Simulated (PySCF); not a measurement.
**C4H6 (SMILES C=CC=C): properties at several levels of theory**

**Molecular properties.** Highest occupied level: -6.57 eV (B3LYP/def2-TZVP, PySCF) [1]. Highest occupied level: -6.59 eV (B3LYP/def2-TZVP, PySCF) [2]. Highest occupied level: -5.81 eV (PBE/def2-TZVP, PySCF) [1]. Orbital gap: 5.42 eV (B3LYP/def2-TZVP, PySCF) [1]. Orbital gap: 5.46 eV (B3LYP/def2-TZVP, PySCF) [2]. Orbital gap: 3.92 eV (PBE/def2-TZVP, PySCF) [1].

[1] gas phase, geometry r2SCAN-D4/def2-SVP. [2] gas phase, geometry B3LYP-D3(BJ)/def2-SVP.

Each value carries the errors of the level beside it; levels differ from row to row.
